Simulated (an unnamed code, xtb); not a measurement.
Relative energy of two isomers of C2H4N2

Structure X: `C=NN=C`, a singlet. Structure Y: `[H]/N=C\N=C`, a singlet. Both are isolated molecules in the gas phase, relaxed with B3LYP-D3(BJ)/def2-SVP; the shapes shown needn't be the lowest conformers.

X (Å):

```xyz
8

C     0.3702   -1.8918   -0.0902
C    -0.8040    0.7641   -1.1371
N    -0.7561   -1.3746   -0.3832
N    -0.8582   -0.4852   -1.3777
H     0.4016   -2.6544    0.6949
H     1.3072   -1.6114   -0.5996
H    -0.9446    1.4590   -1.9715
H    -0.6325    1.1713   -0.1267
```

Y (Å):

| atom | x (Å) | y (Å) | z (Å) |
| --- | --- | --- | --- |
| C | 0.4386 | -0.5845 | -0.5596 |
| C | 0.3358 | -0.1659 | 1.6909 |
| N | 1.0749 | -0.5117 | 0.5389 |
| N | 0.8399 | -0.0583 | 2.8480 |
| H | 0.9730 | -0.8505 | -1.4819 |
| H | -0.6496 | -0.3913 | -0.6463 |
| H | -0.7489 | 0.0185 | 1.5537 |
| H | 1.8475 | -0.2628 | 2.7879 |

Problem. Estimate E(Y) − E(X) at the level CCSD(T)/def2-TZVP.

Solution. Calculated at CCSD(T)/def2-TZVP: E(Y) − E(X) = −20.4 kcal/mol, so structure Y lies lower.

How the difference moves with the method:

| level | geometry | E(Y) − E(X) (kcal/mol) | departure from the last row (kcal/mol) | job, with rough time for the two |
| --- | --- | --- | --- | --- |
| GFN2-xTB | GFN2-xTB | −2.7 | +17.7 | optimisation |
| HF/STO-3G | GFN2-xTB | −28.4 | −8.0 | single point, 0.22 s |
| r2SCAN-D4/def2-SVP | GFN2-xTB | −20.2 | +0.2 | single point, 1.7 s |
| B3LYP-D3(BJ)/def2-SVP | B3LYP-D3(BJ)/def2-SVP | −18.0 | +2.4 | optimisation, 20 s |
| HF/def2-TZVP | B3LYP-D3(BJ)/def2-SVP | −24.6 | −4.2 | part of the CCSD(T) run |
| MP2/def2-TZVP | B3LYP-D3(BJ)/def2-SVP | −20.9 | −0.5 | part of the CCSD(T) run |
| CCSD(T)/def2-TZVP | B3LYP-D3(BJ)/def2-SVP | −20.4 |  | single point, 40 s |

As drawn, Y has 1 N–H, 1 C–N in place of 1 N–N, 1 C–H.

None of the levels shown reverses the order. The largest departure from CCSD(T)/def2-TZVP is that of GFN2-xTB, 17.7 kcal/mol.

With harmonic frequencies from B3LYP-D3(BJ)/def2-SVP (ideal gas, rigid rotor, one conformer each, 298.15 K, 1 atm): on the last row, ΔE + ΔZPE = −19.7, ΔH = −19.7, ΔG = −20.1 kcal/mol.

The correlated steps freeze 4 core orbitals. Mirror images aren't counted in ΔG. Programs: unnamed code, xtb 6.7.1; the last row on 2 threads of Intel(R) Xeon(R) Processor @ 2.70GHz on a shared host.
